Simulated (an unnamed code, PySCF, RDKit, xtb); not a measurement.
# Which structure has the formula C4H4?

Only the formula C4H4 is given. Aim: find the structure of lowest free energy at 298.15 K, then its properties.

Plan: many cheap relaxations first (GFN2-xTB), then density-functional screening, relaxation at B3LYP-D3(BJ)/def2-SVP, vibrations and a final energy. The numbers are computed, not measured.

4 further runs of the same task are left out: 4 set aside as unsound or not needed.

## (1) Possible bonding patterns

A program enumerates the bonding patterns with one Lewis structure each (two rings at most, one unusual centre or charged pair), with their diastereomers. O–O, O–halogen and N–halogen bonds and N–N–N chains are not drawn. That gives 29 candidates, of which 2 could not be built in three dimensions.

c010 C=C1C=C1; c017 C=C=C=C; c028 [CH]C#CC (triplet); c129 C=C1[C]C1; c187 [C]=CC=C (triplet); c212 [C]=CC=C; c236 [CH]CC#C; c246 [CH]C#CC; c274 [C]=C=CC; c346 [CH]C=C=C (triplet); c362 [CH]C1C=C1; c456 [C]=C1CC1; c472 [CH]C1=CC1 (triplet); c535 [C]=C=CC (triplet); c624 C=C1[C]C1 (triplet); c707 [CH]C=C=C; c713 [C]1[C@@H]2C[C@H]12 (triplet); c793 [C]=C1CC1 (triplet); c812 C1=C2C[C@H]12; c822 [C]1C=CC1 (triplet); c843 C#CC=C; c877 [CH]CC#C (triplet); c928 C1=CC=C1; c937 [C]1C=CC1; c952 [C]1[C@@H]2C[C@H]12; c977 [CH]C1C=C1 (triplet); c999 [CH]C1=CC1.

Candidates are built by distance geometry, with a force field where one applies, in up to four conformers (letters a to d). 7 starts with atoms placed at random are added, to find patterns that the rules miss.

## (2) Search with GFN2-xTB

All 34 starts are relaxed the same way. One of them, c877a (enumerated, embedded by distance geometry and MMFF94), in full:

Contents of start.xyz:

```xyz
8
c877a
C     -0.678752    -1.140109    -0.735579
C     -0.364230     0.233563    -0.452555
C      0.273310     0.934481    -1.545995
C      0.785117     1.536122    -2.442733
H     -0.840047    -2.176595    -1.037773
H     -1.317415     0.744601    -0.173127
H      0.284621     0.292173     0.426638
H      1.289120     2.093798    -3.285004
```

Started as:

```console
$ xtb start.xyz --gfn 2 --opt --uhf 2
```

The program printed, cut to the lines that bear on the results:

```text
* xtb version 6.7.1
[...]
          :  # basis functions                  20          :
[...]
          :  # electrons                        20          :
[...]
          :  Hamiltonian                  GFN2-xTB          :
[...]
          :  net charge                          0          :
          :  unpaired electrons                  2          :
[...]
   *** convergence criteria satisfied after 10 iterations ***
[...]
   *** GEOMETRY OPTIMIZATION CONVERGED AFTER 21 ITERATIONS ***
[...]
   *** convergence criteria satisfied after 3 iterations ***
[...]
         ::                     SUMMARY                     ::
         :::::::::::::::::::::::::::::::::::::::::::::::::::::
         :: total energy             -10.329842621549 Eh    ::
         :: gradient norm              0.000750084825 Eh/a0 ::
         :: HOMO-LUMO gap              4.041745931785 eV    ::
         ::.................................................::
         :: SCC energy               -10.560571671498 Eh    ::
         :: -> isotropic ES            0.003299677266 Eh    ::
         :: -> anisotropic ES         -0.000367872578 Eh    ::
         :: -> anisotropic XC          0.013146793035 Eh    ::
         :: -> dispersion             -0.003327595464 Eh    ::
         :: repulsion energy           0.230729049949 Eh    ::
         :: add. restraining           0.000000000000 Eh    ::
         :: total charge              -0.000000000000 e     ::
         :::::::::::::::::::::::::::::::::::::::::::::::::::::
[...]
        11        1.0000           -0.3014623              -8.2032 (HOMO)
        12                         -0.1529308              -4.1615 (LUMO)
[...]
     #   Z          covCN         q      C6AA      α(0)
     1   6 C        1.931    -0.139    35.015     9.556
     2   6 C        3.804    -0.010    20.753     6.485
     3   6 C        1.985    -0.019    31.550     9.071
     4   6 C        1.909    -0.108    34.107     9.432
     5   1 H        0.927     0.050     2.316     2.380
     6   1 H        0.924     0.078     2.004     2.214
     7   1 H        0.922     0.070     2.085     2.258
     8   1 H        0.928     0.078     2.000     2.211
[...]
     #   Z sym  total        # sym  WBO       # sym  WBO       # sym  WBO
 ---------------------------------------------------------------------------
     1   6 C    2.353 --     2 C    1.129     5 H    0.977
     2   6 C    3.996 --     1 C    1.129     3 C    1.004     6 H    0.922
                             7 H    0.901
     3   6 C    3.969 --     4 C    2.866     2 C    1.004
     4   6 C    3.971 --     3 C    2.866     8 H    0.969
     5   1 H    0.997 --     1 C    0.977
     6   1 H    0.993 --     2 C    0.922
     7   1 H    0.991 --     2 C    0.901
     8   1 H    0.994 --     4 C    0.969
 ---------------------------------------------------------------------------
[...]
molecular dipole:
                 x           y           z       tot (Debye)
 q only:        0.039       0.215       0.215
   full:        0.202       0.256       0.170       0.935
molecular quadrupole (traceless):
[...]
          | TOTAL ENERGY              -10.329842621549 Eh   |
          | GRADIENT NORM               0.000750084825 Eh/α |
          | HOMO-LUMO GAP               4.041745931785 eV   |
           -------------------------------------------------
[...]
```

## (3) What the search left

34 of the 34 relaxations converged; 8 ended on a minimum already found. 26 distinct structures remain, the lowest 22 here:

```tsv
label	start	SMILES after	spin	energy (kcal/mol)
c463	random and drawn	C#CC=C	singlet	0.0
c017a	drawn	C=C=C=C	singlet	5.6
c306	random and drawn	C=C1C=C1	singlet	19.1
c928a	drawn	C1=CC=C1	singlet	28.0
c812a	drawn	C1=C2C[C@H]12	singlet	38.4
c188	random and drawn	[C]1[C@@H]2C[C@H]12	singlet	47.5
c456a	drawn	[C]=C1CC1	singlet	47.7
c361	random	[CH]C#CC	singlet	54.3
c426	random	[CH][C][C][CH3] ‡	singlet	54.6
c274a	drawn and random	[C]=C=CC	singlet	56.1
c043	random and drawn	[C]=CC=C	singlet	57.6
c246a	drawn	[CH][C][C][CH3] ‡	singlet	59.3
c028a	drawn	[CH][C][C][CH3] ‡	triplet	60.9
c129a	drawn	C=C1[C]C1	singlet	63.6
c236a	drawn	[CH]CC#C	singlet	75.1
c822a	drawn	[C]1C=CC1	triplet	77.2
c472a	drawn	[CH][C]1[CH][CH2]1 ‡	triplet	82.0
c346a	drawn	[CH]C=C=C	triplet	83.2
c362a	drawn	[CH]C1C=C1	singlet	85.0
c624a	drawn	C=C1[C]C1	triplet	86.5
c535a	drawn	[C][C][CH][CH3] ‡	triplet	90.0
c877a	drawn	[CH]CC#C	triplet	100.2
```

‡ marks the bonded skeleton alone, with all bonds drawn single: no Lewis structure was assigned that passes a check against the bond lengths.

GFN2-xTB has no spin polarisation, so it can't rank spin states and is rough for open shells.

## (4) Second filter: single points

A choice of the minima (the low ones first, few conformers of a pattern, up to a cap) and the lowest that fell apart get a single point at r2SCAN-D4/def2-SVP on the tight-binding geometry, and one at HF/STO-3G for comparison. The lowest singlets are also tried as triplets at the same geometry (label ending in t). The first, c463:

Contents of input.yaml:

```yaml
crystal:
  periodic: [false, false, false]
  atoms:
    - symbol: C
      position_ang: [-1.243444, -1.279834, 0.356127]
    - symbol: C
      position_ang: [-0.108720, 0.805036, -0.064473]
    - symbol: C
      position_ang: [-1.177351, 0.042823, 0.453224]
    - symbol: C
      position_ang: [0.792352, 1.467671, -0.501889]
    - symbol: H
      position_ang: [-2.072412, -1.834744, 0.760777]
    - symbol: H
      position_ang: [1.583314, 2.041483, -0.883600]
    - symbol: H
      position_ang: [-1.956630, 0.612619, 0.944863]
    - symbol: H
      position_ang: [-0.469389, -1.848235, -0.132738]
basis:
  gaussian:
    orbitals: def2-SVP
hamiltonian:
  xc: r2scan
  dispersion: d4
magnetization:
  spin_polarized: false
  initial_magnetization: 0
scf:
  lower_state_search: "off"
```

Started as:

```console
$ dft run input.yaml --threads 1 --pin off --max-ram 2610MiB --events-out events.jsonl --progress --plain --runs-dir runs
```

The program printed, cut to the lines that bear on the results:

```text
Warning: RAYON_NUM_THREADS=1 ignored (pool sized by the plan → 1); use --threads N
Functional definition: r2SCAN
  name "r2SCAN"
[...]
864 factors; their error is unknown
[...]
mean field -4204.56702802 eV, -154.5149883217 hartree, gradient 3.0e-6 eV, S^2 0.000000; 0 other end points of the search recorded, 0 dependent functions left out
reference -4204.56703616 eV, -154.5149886211 hartree; 14, 14 occupied and 62, 62 virtual orbitals, 864 factors
Total energy: -4204.59717425 eV, -154.5160961755 hartree
Checks for a lower state left out: stability, starts, cluster_reference, orbital_swaps, neighbouring_geometries, increment
```

It took 3.3 s on 1 thread of AMD EPYC (Zen 3), shared host.

Relative energies in kcal/mol, each column from its lowest structure that stays in one piece:

```tsv
label	SMILES	spin	GFN2-xTB	HF/STO-3G	r2SCAN-D4/def2-SVP
c463	C#CC=C	singlet	0.0	0.0	0.0
c017a	C=C=C=C	singlet	5.6	17.7	1.2
c306	C=C1C=C1	singlet	19.1	25.8	16.2
c928a	C1=CC=C1	singlet	28.0	34.4	35.1
c028a	[CH][C][C][CH3] ‡	triplet	60.9	8.0	37.4
c812a	C1=C2C[C@H]12	singlet	38.4	49.2	38.8
c017at	C=C=C=C	triplet	–	–	61.3
c463t	C#CC=C	triplet	–	–	76.5
c306t	C=C1C=C1	triplet	–	–	88.6
```

‡ marks the bonded skeleton alone, with all bonds drawn single: no Lewis structure was assigned that passes a check against the bond lengths.

## (5) Third filter: density-functional geometries

3 candidates are relaxed at B3LYP-D3(BJ)/def2-SVP (chosen among the lowest in one piece). The first, c463:

Contents of input.yaml:

```yaml
crystal:
  periodic: [false, false, false]
  atoms:
    - {symbol: C, position_ang: [-1.243444, -1.279834, 0.356127]}
    - {symbol: C, position_ang: [-0.108720, 0.805036, -0.064473]}
    - {symbol: C, position_ang: [-1.177351, 0.042823, 0.453224]}
    - {symbol: C, position_ang: [0.792352, 1.467671, -0.501889]}
    - {symbol: H, position_ang: [-2.072412, -1.834744, 0.760777]}
    - {symbol: H, position_ang: [1.583314, 2.041483, -0.883600]}
    - {symbol: H, position_ang: [-1.956630, 0.612619, 0.944863]}
    - {symbol: H, position_ang: [-0.469389, -1.848235, -0.132738]}
basis:
  gaussian:
    orbitals: def2-SVP
hamiltonian:
  xc: {name: B3LYP}
  dispersion: d3bj
scf:
  lower_state_search: off
relax:
  f_tol: 0.003
```

Started as:

```console
$ dft run input.yaml --threads 1 --pin off --max-ram 2610MiB --events-out events.jsonl --progress --plain --runs-dir runs
```

The program printed, cut to the lines that bear on the results:

```text
Warning: RAYON_NUM_THREADS=1 ignored (pool sized by the plan → 1); use --threads N
[...]
Functional definition: B3LYP
  name "B3LYP"
[...]
880 factors; integrals over basis functions are off by at most 3.2e-4 eV
[...]
mean field -4207.48680858 eV, -154.6222882783 hartree, gradient 3.0e-6 eV, S^2 0.000000; 0 other end points of the search recorded, 0 dependent functions left out
[...]
reference -4207.48701215 eV, -154.6222957593 hartree; 14, 14 occupied and 62, 62 virtual orbitals, 880 factors
relax step   1: F+E_penalty+E_count = -4207.71557167 eV  Δ(F+E_penalty+E_count) = +0.000e0 eV  max|allowed force component| = 7.784e-1 eV/Å  Δτ_max = 0.0000 Å  (13 SCF iters, accepted)
[...]
relax step   6: F+E_penalty+E_count = -4207.76811823 eV  Δ(F+E_penalty+E_count) = -1.112e-4 eV  max|allowed force component| = 6.327e-3 eV/Å  Δτ_max = 0.0050 Å  (14 SCF iters, accepted)
[...]
Total energy: -4207.76832929 eV, -154.6326339735 hartree
Atom 0 at    -1.256240    -1.302461     0.360707 Å, force    -0.000522    -0.000688     0.000265 eV/Å
Atom 1 at    -0.092500     0.812278    -0.073917 Å, force    -0.000114     0.000214     0.000005 eV/Å
Atom 2 at    -1.168960     0.035292     0.447416 Å, force     0.001168     0.000823    -0.000622 eV/Å
Atom 3 at     0.811181     1.497826    -0.508207 Å, force    -0.000793    -0.001014     0.000314 eV/Å
Atom 4 at    -2.111312    -1.835162     0.783418 Å, force    -0.000519    -0.000439     0.000135 eV/Å
Atom 5 at     1.613357     2.097439    -0.894635 Å, force     0.000074     0.000439     0.000029 eV/Å
Atom 6 at    -1.967368     0.595942     0.949106 Å, force     0.000431     0.000065    -0.000118 eV/Å
Atom 7 at    -0.480438    -1.894336    -0.131597 Å, force     0.000276     0.000600    -0.000008 eV/Å
Dipole moment:    -0.048668    -0.055909     0.021464 e Å
Checks for a lower state left out: stability, starts, cluster_reference, orbital_swaps, neighbouring_geometries, increment
```

Run time: 29 s. Hardware: 1 thread of AMD EPYC (Zen 3), shared host.

Energy change by step (eV): 0.0000, -0.0492, -0.0522, -0.0523, -0.0524, -0.0525, -0.0526.

After the run. Bond lengths: C1–C3 1.343 Å, C2–C3 1.426 Å, C2–C4 1.215 Å, C1–H5 1.093 Å, C4–H6 1.073 Å, C3–H7 1.097 Å, C1–H8 1.093 Å. Angles: C1–C3–C2 124.6°, C3–C2–C4 178.6°, C1–C3–H7 119.4°, C2–C3–H7 116.0°, C3–C1–H5 120.8°, C3–C1–H8 121.5°, C2–C4–H6 179.6°, H5–C1–H8 117.8°.

## (6) The relaxed candidates

```tsv
label	spin	r2SCAN-D4/def2-SVP (kcal/mol)	B3LYP-D3(BJ)/def2-SVP, relaxed (kcal/mol)	time
c463	singlet	0.0	0.0	29 s
c017a	singlet	1.2	3.0	33 s
c306	singlet	16.2	19.4	25 s
```

c463: Bond lengths: C1–C3 1.343 Å, C2–C3 1.426 Å, C2–C4 1.215 Å, C1–H5 1.093 Å, C4–H6 1.073 Å, C3–H7 1.097 Å, C1–H8 1.093 Å. Angles: C1–C3–C2 124.6°, C3–C2–C4 178.6°, C1–C3–H7 119.4°, C2–C3–H7 116.0°, C3–C1–H5 120.8°, C3–C1–H8 121.5°, C2–C4–H6 179.6°, H5–C1–H8 117.8°.

c017a: Bond lengths: C1–C2 1.320 Å, C2–C3 1.274 Å, C3–C4 1.320 Å, C1–H5 1.096 Å, C1–H6 1.096 Å, C4–H7 1.096 Å, C4–H8 1.096 Å. Angles: C1–C2–C3 179.9°, C2–C3–C4 179.9°, C2–C1–H5 121.4°, C2–C1–H6 121.4°, C3–C4–H7 121.4°, C3–C4–H8 121.4°, H5–C1–H6 117.2°, H7–C4–H8 117.2°.

c306: Bond lengths: C1–C3 1.323 Å, C1–C4 1.445 Å, C2–C4 1.333 Å, C3–C4 1.445 Å, C3–H5 1.088 Å, C2–H6 1.092 Å, C2–H7 1.092 Å, C1–H8 1.088 Å. Some angles: C1–C3–C4 62.7°, C3–C1–C4 62.7°, C1–C4–C2 152.7°, C1–C4–C3 54.5°, C2–C4–C3 152.7°, C1–C3–H5 147.9°, C4–C3–H5 149.4°, C3–C1–H8 147.9°, C4–C1–H8 149.4°, C4–C2–H6 120.8°.

## (7) Harmonic analysis of the finalists

The lowest few in one piece go on as finalists. Harmonic vibrations at B3LYP-D3(BJ)/def2-SVP test each finalist and give the zero-point energy and the thermal terms. The first, c463:

Contents of input.yaml:

```yaml
crystal:
  periodic: [false, false, false]
  atoms:
    - {symbol: C, position_ang: [-1.256240, -1.302461, 0.360707]}
    - {symbol: C, position_ang: [-0.092500, 0.812278, -0.073917]}
    - {symbol: C, position_ang: [-1.168960, 0.035292, 0.447416]}
    - {symbol: C, position_ang: [0.811181, 1.497826, -0.508207]}
    - {symbol: H, position_ang: [-2.111312, -1.835162, 0.783418]}
    - {symbol: H, position_ang: [1.613357, 2.097439, -0.894635]}
    - {symbol: H, position_ang: [-1.967368, 0.595942, 0.949106]}
    - {symbol: H, position_ang: [-0.480438, -1.894336, -0.131597]}
basis:
  gaussian: {orbitals: def2-SVP}
hamiltonian: {xc: {name: B3LYP}, dispersion: d3bj}
total_charge: 0
scf: {lower_state_search: "off"}
phonons: {}
```

Started as:

```console
$ dft run input.yaml --threads 1 --pin off --max-ram 2610MiB --events-out events.jsonl --progress --plain --runs-dir runs
```

The program printed, cut to the lines that bear on the results:

```text
Warning: RAYON_NUM_THREADS=1 ignored (pool sized by the plan → 1); use --threads N
Functional definition: B3LYP
  name "B3LYP"
[...]
881 factors; integrals over basis functions are off by at most 3.3e-4 eV
[...]
mean field -4207.54191931 eV, -154.6243135602 hartree, gradient 3.1e-6 eV, S^2 0.000000; 0 other end points of the search recorded, 0 dependent functions left out
[...]
reference -4207.54212596 eV, -154.6243211547 hartree; 14, 14 occupied and 62, 62 virtual orbitals, 881 factors
[...]
881 factors; integrals over basis functions are off by at most 3.3e-4 eV
[...]
mean field -4207.54173913 eV, -154.6243069387 hartree, gradient 2.1e-6 eV, S^2 0.000000; 0 other end points of the search recorded, 0 dependent functions left out
[...]
reference -4207.54194580 eV, -154.6243145337 hartree; 14, 14 occupied and 62, 62 virtual orbitals, 881 factors
[...]
881 factors; integrals over basis functions are off by at most 3.3e-4 eV
[...]
Atom 1 at    -0.092500     0.812278    -0.073917 Å, force    -0.000083     0.000239    -0.000012 eV/Å
Atom 2 at    -1.168960     0.035292     0.447416 Å, force     0.001155     0.000844    -0.000609 eV/Å
Atom 3 at     0.811181     1.497826    -0.508207 Å, force    -0.000808    -0.001024     0.000321 eV/Å
Atom 4 at    -2.111312    -1.835162     0.783418 Å, force    -0.000509    -0.000431     0.000131 eV/Å
Atom 5 at     1.613357     2.097439    -0.894635 Å, force     0.000068     0.000435     0.000032 eV/Å
Atom 6 at    -1.967368     0.595942     0.949106 Å, force     0.000438     0.000063    -0.000121 eV/Å
Atom 7 at    -0.480438    -1.894336    -0.131597 Å, force     0.000273     0.000606    -0.000002 eV/Å
Dipole moment:    -0.048668    -0.055909     0.021463 e Å
Vibrations: 222.74 329.63 553.18 676.83 697.16 705.60 897.46 950.10 1005.45 1098.45 1300.28 1421.14 1679.43 2211.31 3141.23 3152.08 3252.93 3471.36 cm⁻¹, zero-point energy 1.659304 eV
Checks for a lower state left out: stability, starts, cluster_reference, orbital_swaps, neighbouring_geometries, increment
```

Wall time 3.3 min (1 thread of AMD EPYC (Zen 3), shared host).

## (8) Zero-point energy and free-energy terms

At 298.15 K and 1 atm, ideal gas, rigid rotor and harmonic oscillator:

```tsv
label	SMILES	spin	point group	lowest mode (cm⁻¹)	zero-point (kcal/mol)	G − E (kcal/mol)
c463	C#CC=C	singlet	Cs	223	38.3	21.9
c017a	C=C=C=C	singlet	D2h	223	37.5	22.1
c306	C=C1C=C1	singlet	C2v	361	38.1	22.4
```

## (9) The final energy

Each finalist gets a single point at CCSD(T)/def2-TZVP.

c463, CCSD(T)/def2-TZVP:

Edit input.yaml of step 7 so:

```diff
@@ -12,6 +12,6 @@
 basis:
-  gaussian: {orbitals: def2-SVP}
-hamiltonian: {xc: {name: B3LYP}, dispersion: d3bj}
-total_charge: 0
-scf: {lower_state_search: "off"}
-phonons: {}
+  gaussian:
+    orbitals: def2-TZVP
+correlation:
+  method: ccsd_t
+  frozen_orbitals: {C: 1, H: 0}
```

Started as:

```console
$ dft run input.yaml --threads 1 --pin off --max-ram 2610MiB --events-out events.jsonl --progress --plain --runs-dir runs
```

The program printed, cut to the lines that bear on the results:

```text
Warning: RAYON_NUM_THREADS=1 ignored (pool sized by the plan → 1); use --threads N
Functional definition: HF
  name "HF"
[...]
986 factors; integrals over basis functions are off by at most 9.8e-4 eV
[...]
mean field -4184.16492293 eV, -153.7652247889 hartree, gradient 2.3e-6 eV, S^2 0.000000; 0 other end points of the search recorded, 0 dependent functions left out; unrestricted orbitals would lower it
4 core orbitals not correlated: weight in the atoms' cores, before any rotation towards them, 1.000 or more for the frozen orbitals, at most 0.000 for the correlated occupied ones
reference -4184.16492293 eV, -153.7652247889 hartree; 10, 10 occupied and 134, 134 virtual orbitals, 986 factors
second order -16.68549507 eV of doubles, -0.00000000 eV of singles
cycle   1  -16.74232207 eV  change   -5.7e-2 eV  update   1.0e-1
[...]
cycle  11  -17.36781204 eV  change    3.1e-7 eV  update   4.6e-6
perturbative correction -0.90021463 eV, -0.0330822776 hartree
Total energy: -4202.43294961 eV, -154.4365623866 hartree
```

It took 79 s on 1 thread of AMD EPYC (Zen 3), shared host; peak memory 1 GiB.

## (10) c017a at CCSD(T)/def2-TZVP

Contents of input.yaml:

```yaml
crystal:
  periodic: [false, false, false]
  atoms:
    - {symbol: C, position_ang: [-0.896936, -1.344399, -0.577596]}
    - {symbol: C, position_ang: [-0.348094, -0.211749, -0.976771]}
    - {symbol: C, position_ang: [0.180384, 0.881616, -1.362752]}
    - {symbol: C, position_ang: [0.727009, 2.014841, -1.763333]}
    - {symbol: H, position_ang: [-1.881246, -1.660643, -0.940931]}
    - {symbol: H, position_ang: [-0.387785, -2.007795, 0.130572]}
    - {symbol: H, position_ang: [1.711060, 2.333831, -1.401766]}
    - {symbol: H, position_ang: [0.215272, 2.676214, -2.471565]}
basis:
  gaussian: {orbitals: def2-TZVP}
magnetization: {spin_polarized: false, initial_magnetization: 0}
correlation: {method: ccsd_t, frozen_orbitals: {C: 1, H: 0}}
```

Started as:

```console
$ dft run input.yaml --threads 1 --pin off --max-ram 2610MiB --events-out events.jsonl --progress --plain --runs-dir runs
```

The program printed, cut to the lines that bear on the results:

```text
Warning: RAYON_NUM_THREADS=1 ignored (pool sized by the plan → 1); use --threads N
Functional definition: HF
  name "HF"
[...]
984 factors; integrals over basis functions are off by at most 1.1e-3 eV
[...]
mean field -4183.69617286 eV, -153.7479985413 hartree, gradient 2.5e-6 eV, S^2 0.000000; 0 other end points of the search recorded, 0 dependent functions left out; unrestricted orbitals would lower it
4 core orbitals not correlated: weight in the atoms' cores, before any rotation towards them, 1.000 or more for the frozen orbitals, at most 0.000 for the correlated occupied ones
reference -4183.69617286 eV, -153.7479985413 hartree; 10, 10 occupied and 134, 134 virtual orbitals, 984 factors
second order -16.65720554 eV of doubles, -0.00000000 eV of singles
cycle   1  -16.79663309 eV  change   -1.4e-1 eV  update   1.1e-1
[...]
cycle  11  -17.44000745 eV  change   -5.7e-6 eV  update   5.6e-6
perturbative correction -0.94176616 eV, -0.0346092679 hartree
Total energy: -4202.07794647 eV, -154.4235162619 hartree
```

Run time: 100 s. Hardware: 1 thread of AMD EPYC (Zen 3), shared host; peak memory 1 GiB.

For c463, c017a the log finds that unrestricted Hartree-Fock orbitals lie lower, a sign to watch the closed-shell reference there.

## (11) Free energies and the winner

Energies in kcal/mol from c463; G adds the thermal terms to the CCSD(T)/def2-TZVP energy. The columns left of the relaxed level are at the tight-binding geometries.

```tsv
label	SMILES	spin	GFN2-xTB	HF/STO-3G	r2SCAN-D4/def2-SVP	B3LYP-D3(BJ)/def2-SVP	HF/def2-TZVP	MP2/def2-TZVP	CCSD(T)/def2-TZVP	G	share at equilibrium	T1
c463	C#CC=C	singlet	0.0	0.0	0.0	0.0	0.0	0.0	0.0	0.0	100.0 %	0.013
c017a	C=C=C=C	singlet	5.6	17.7	1.2	3.0	10.8	11.5	8.2	8.3	< 0.1 %	0.015
c306	C=C1C=C1	singlet	19.1	25.8	16.2	19.4	23.7	24.1	24.2	24.7	< 0.1 %	0.013
```

Lowest found: c463, `C#CC=C`, a singlet of point group Cs. Bond lengths: C1–C3 1.343 Å, C2–C3 1.426 Å, C2–C4 1.215 Å, C1–H5 1.093 Å, C4–H6 1.073 Å, C3–H7 1.097 Å, C1–H8 1.093 Å. Angles: C1–C3–C2 124.6°, C3–C2–C4 178.6°, C1–C3–H7 119.4°, C2–C3–H7 116.0°, C3–C1–H5 120.8°, C3–C1–H8 121.5°, C2–C4–H6 179.6°, H5–C1–H8 117.8°.

```xyz
8

C    -1.2562   -1.3025    0.3607
C    -0.0925    0.8123   -0.0739
C    -1.1690    0.0353    0.4474
C     0.8112    1.4978   -0.5082
H    -2.1113   -1.8352    0.7834
H     1.6134    2.0974   -0.8946
H    -1.9674    0.5959    0.9491
H    -0.4804   -1.8943   -0.1316
```

(Part 1 of 2 ends here.)
